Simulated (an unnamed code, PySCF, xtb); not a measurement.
Pulling on the O1–Cl2 bond in ClHO (SMILES OCl) (multiplicity 1 held, fragments rigid). Energies count from the point at 1.702 Å.
Geometry at that point (charge 0, multiplicity 1):
| atom | x (Å) | y (Å) | z (Å) |
|---|---|---|---|
| O | -1.0173 | 0.4304 | 0.0000 |
| Cl | 0.5707 | -0.1808 | 0.0000 |
| H | -1.5635 | -0.3694 | 0.0000 |

R- and RO- levels are restricted; in cc, def2 and unpolarised 6-31G sets they are followed outwards from rest. Left out are points that failed, MP2 points that dive below the minimum, coupled-cluster points behind a jump of the amplitudes or a sharp parting from full CI or MRCI, small-basis points behind a change of solution, and semi-empirical points at long bonds. Curves can end on different states.

Rows in 6-31G* carry no dispersion term and start afresh at each structure (6-31G* with six Cartesian d functions). MP2/6-31G* freezes PySCF's default core.

The values were computed with the unnamed code (Gaussian basis) for Hartree–Fock, density functionals and correlated methods; PySCF for 6-31G* rows; xtb for the GFN methods.  The GFN methods have no spin term and hold the electronic entropy of 300 K.

Energies in kJ/mol.

```json
[
 {"R (Å)": "1.361", "GFN2-xTB": "206", "R-HF/cc-pV(T+d)Z": "218", "R-B3LYP/cc-pV(T+d)Z": "256", "R-MP2/6-31G*": "301"},
 {"R (Å)": "1.531", "GFN2-xTB": "41", "R-HF/cc-pV(T+d)Z": "23", "R-B3LYP/cc-pV(T+d)Z": "45", "R-MP2/6-31G*": "57"},
 {"R (Å)": "1.702", "GFN2-xTB": "0", "R-HF/cc-pV(T+d)Z": "0", "R-B3LYP/cc-pV(T+d)Z": "0", "R-MP2/6-31G*": "0"},
 {"R (Å)": "1.872", "GFN2-xTB": "28", "R-HF/cc-pV(T+d)Z": "50", "R-B3LYP/cc-pV(T+d)Z": "25", "R-MP2/6-31G*": "22"},
 {"R (Å)": "2.042", "GFN2-xTB": "88", "R-HF/cc-pV(T+d)Z": "126", "R-B3LYP/cc-pV(T+d)Z": "78", "R-MP2/6-31G*": "74"},
 {"R (Å)": "2.297", "GFN2-xTB": "190", "R-HF/cc-pV(T+d)Z": "250", "R-B3LYP/cc-pV(T+d)Z": "168", "R-MP2/6-31G*": "160"},
 {"R (Å)": "2.552", "GFN2-xTB": "275", "R-HF/cc-pV(T+d)Z": "360", "R-B3LYP/cc-pV(T+d)Z": "248", "R-MP2/6-31G*": "231"},
 {"R (Å)": "2.978", "GFN2-xTB": "357", "R-HF/cc-pV(T+d)Z": "502", "R-B3LYP/cc-pV(T+d)Z": "344", "R-MP2/6-31G*": "292"},
 {"R (Å)": "3.403", "GFN2-xTB": "384", "R-HF/cc-pV(T+d)Z": "598", "R-B3LYP/cc-pV(T+d)Z": "402", "R-MP2/6-31G*": "286"},
 {"R (Å)": "3.914", "GFN2-xTB": "392", "R-HF/cc-pV(T+d)Z": "672", "R-B3LYP/cc-pV(T+d)Z": "440", "R-MP2/6-31G*": "218"},
 {"R (Å)": "4.594", "GFN2-xTB": "393", "R-HF/cc-pV(T+d)Z": "729", "R-B3LYP/cc-pV(T+d)Z": "463", "R-MP2/6-31G*": "82"},
 {"R (Å)": "5.445", "GFN2-xTB": "393", "R-HF/cc-pV(T+d)Z": "766", "R-B3LYP/cc-pV(T+d)Z": "475", "R-MP2/6-31G*": "left out"}
]
```

Doubts at one or more of the structures used: a restricted determinant that unrestricted orbitals would lower (R-HF/cc-pV(T+d)Z, R-B3LYP/cc-pV(T+d)Z, R-MP2/6-31G*).

The unnamed code is a first-principles code.
